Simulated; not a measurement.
System: antifluorite Na₂Se. Method: HSE06 (plane waves, PAW).

Settings: plane-wave cutoff 460 eV, 6×6×6 k mesh, Fermi–Dirac smearing 0.01 eV, scalar-relativistic PAW data made under PBE.

Cell (measured lattice):

```cif
data_Na2Se
_chemical_formula_sum 'Na2 Se1'
_space_group_name_H-M_alt 'P 1'
_space_group_IT_number 1
_cell_length_a 4.82473
_cell_length_b 4.82473
_cell_length_c 4.82473
_cell_angle_alpha 60.000
_cell_angle_beta 60.000
_cell_angle_gamma 60.000
loop_
_space_group_symop_operation_xyz
  'x, y, z'
loop_
_atom_site_label
_atom_site_type_symbol
_atom_site_fract_x
_atom_site_fract_y
_atom_site_fract_z
_atom_site_occupancy
Na1 Na 0.25000 0.25000 0.25000 1
Na2 Na 0.75000 0.75000 0.75000 1
Se1 Se 0.00000 0.00000 0.00000 1
```

### Question
Give the computed band gap.

### Answer

band gap: 2.94 eV (on the SCF k mesh) (direct)

Note: cell and atoms aren't relaxed at this level (pressure -0.2 GPa).

Spin–orbit coupling is not included.

Computed values are for the static lattice.

The program is an electronic-structure code.
